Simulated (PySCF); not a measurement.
Static polarisabilities and like-pair C6 coefficients by linear response at PBE0/def2-SVPD (PySCF, frozen core in the response, non-relativistic, gas phase), PBE0-D3(BJ)/def2-SVP geometries, one conformer each; atomic units unless stated. Spin–orbit coupling is left out although an atom past zinc is present.

```json
{"species": "`FCC#CCF` (C4H4F2)", "electrons": "46", "α": "51.2"}
{"species": "`N=O` (HNO)", "electrons": "16", "α": "14.2"}
{"species": "`FC(F)(F)Sc1cccnc1` (C6H4F3NS)", "electrons": "90", "α": "97.2"}
{"species": "`[nH]1ccc2sc(Cl)c(F)c21` (C6H3ClFNS)", "electrons": "88", "α": "109.7"}
{"species": "`C=CC[SiH2][AsH2]` (C3H9AsSi)", "electrons": "74", "α": "100.7"}
{"species": "`FC1=C(F)CC1` (C4H4F2)", "electrons": "46", "α": "46.6"}
```

**Question.** Estimate each like-pair C6, largest first.

**Answer.** 
```
                             species     C6  ω̄ = 4·C6/(3α²) (eV)
`[nH]1ccc2sc(Cl)c(F)c21` (C6H3ClFNS)   4403                  13.3
      `FC(F)(F)Sc1cccnc1` (C6H4F3NS)   3828                  14.7
       `C=CC[SiH2][AsH2]` (C3H9AsSi)   3371                  12.0
                  `FCC#CCF` (C4H4F2)   1116                  15.4
              `FC1=C(F)CC1` (C4H4F2)   1011                  16.9
                         `N=O` (HNO)  96.35                  17.3
```

The order departs from that of α, because the effective excitation energy in the last column differs. London's effective excitation energy ω̄ runs from 12.0 to 17.3 eV here.

Time and hardware: 6 timed runs behind this (TDDFT PBE0/def2-SVPD; inputs of 3 to 15 atoms) took 1.3 s to 1.7 min of wall time each (median 77 s), on one thread of various Arm Neoverse and Intel Xeon processors (where recorded). Some hosts were shared with other jobs.
